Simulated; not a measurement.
Program: an electronic-structure code.

Input file:

```yaml
crystal:
  periodic: [false, false, false]
  atoms:
    - { symbol: C, position_ang: [-0.015137, 1.031743, -0.263175] }
    - { symbol: C, position_ang: [0.176386, -0.452201, -0.11463] }
    - { symbol: S, position_ang: [1.126929, -1.351011, -1.090343] }
    - { symbol: S, position_ang: [-0.741399, -1.086577, 1.241626] }
    - { symbol: H, position_ang: [0.521908, 1.393803, -1.140373] }
    - { symbol: H, position_ang: [-1.079543, 1.277464, -0.361132] }
    - { symbol: H, position_ang: [0.359657, 1.552346, 0.626916] }
    - { symbol: H, position_ang: [-0.348802, -2.365557, 1.101111] }
basis:
  gaussian: { orbitals: "6-31G*" }
hamiltonian:
  xc: pbe0
neb:
  order_check: false
  images: 5
  f_tol: 0.05
  max_iterations: 8
  initial_path: linear
  final_atoms:
    - { symbol: C, position_ang: [-0.02894088, 0.82400608, -0.1843579] }
    - { symbol: C, position_ang: [0.36845611, -0.61796349, -0.326733] }
    - { symbol: S, position_ang: [1.35685155, -1.18579111, -1.49421069] }
    - { symbol: S, position_ang: [-0.28866969, -1.73308284, 0.85561113] }
    - { symbol: H, position_ang: [0.43028814, 1.41703616, -0.97620579] }
    - { symbol: H, position_ang: [-1.11930961, 0.930368, -0.24148867] }
    - { symbol: H, position_ang: [0.29146995, 1.2154408, 0.7891778] }
    - { symbol: H, position_ang: [-1.01014657, -0.85000361, 1.57820711] }
  n_images: 5
```

Launched with:

```bash
$ dft run input.yaml --threads 1 --pin off --max-ram 2048MiB --backend cpu --events-out ev --progress --plain --runs-dir out
```

Question: Does this input run?

Answer: The input was rejected before any iteration.

```
Error: YAML parse error: error: line 31 column 3: unknown field `n_images`, expected one of images, spring, climbing, order_check, relax_end_points, f_tol, exx_force_gate, max_iterations, max_displacement, density_extrapolation, optimiser, initial_path, freeze_fraction, magnetization_jump, magnetization_bend, levels_near_fermi, parallel_images, constraints, final_atoms
  --> <input>:31:3
   |
29 |     - { symbol: H, position_ang: [0.29146995, 1.2154408, 0.7891778]…
30 |     - { symbol: H, position_ang: [-1.01014657, -0.85000361, 1.57820…
31 |   n_images: 5
   |   ^ unknown field `n_images`, expected one of images, spring, climbing, order_check, relax_end_points, f_tol, exx_force_gate, max_iterations, max_displacement, density_extrapolation, optimiser, initial_path, freeze_fraction, magnetization_jump, magnetization_bend, levels_near_fermi, parallel_images, constraints, final_atoms
```

The PBE0/6-31G* path search behind this (8 atoms in its input) lasted 0.03 s of wall time on one thread of Arm Neoverse N1. The host was shared, and the program was a development build.
